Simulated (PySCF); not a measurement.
C2H, SMILES [C]#C (connectivity only; charge and spin as stated), charge +1, multiplicity 1. Heavy atoms are numbered as in [C:1]#[CH:2]. Hydrogens are named by the atom that carries them.

The structure is a stationary point at PBE0-D3(BJ)/def2-TZVPD. The multiplicity is an assumed one; other spin states were not compared. This bent singlet is not the ground state of C2H+, which is a triplet. The isomer is the one that the SMILES or the coordinates give; other isomers of the formula were not compared.

Computed with HF/def2-TZVPD in PySCF. The charges belong to a closed-shell solution that is unstable (its out-of-plane polarizability comes out negative), so it is not the lowest HF solution at this geometry.

Mulliken values depend strongly on the basis, most of all with diffuse functions as here. Atomic charges (e), one atom of each kind:

```tsv
atom	meta-Löwdin	Mulliken	IAO
C1	0.38	0.26	0.40
C2 (CH)	0.33	0.36	0.28
H on C2	0.29	0.38	0.33
```
